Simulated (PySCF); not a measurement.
HOMO energy and vertical ionisation energy

PBE0-D3(BJ)/ma-def2-TZVP single points (PySCF) on relaxed neutral molecules. The ionisation energy is the difference of two SCF energies at the neutral's structure.

| molecule | −ε(HOMO) / eV | vertical ionisation energy / eV |
| --- | --- | --- |
| `C/C=C/C` (C4H8) | 6.88 | 9.02 |
| cyclobutene, `C1=CCC1` (C4H6) | 7.14 | 9.36 |
| 1-butyne, `C#CCC` (C4H6) | 7.63 | 9.98 |
| propyne, `C#CC` (C3H4) | 7.69 | 10.18 |
| acetylene, `C#C` (C2H2) | 8.39 | ? |
| ethyl fluoride, `CCF` (C2H5F) | 9.34 | 11.96 |

**Question.** Fit a straight line to the complete rows and predict the ionisation energy of acetylene, `C#C` (C2H2).

**Answer.** IE = 0.924 + 1.186·(−ε) (5 points, rms 0.07 eV, correlation 0.998). At 8.39 this gives 10.87 eV; the calculation itself gave 11.22 eV, so the fit is off by 0.35.

(acetylene) Hardware: 1 thread of Arm Neoverse N1, shared with other jobs. Command: `OMP_NUM_THREADS=1 python redox_run.py task.json out`. Structures, frequencies and single points: 48 s.
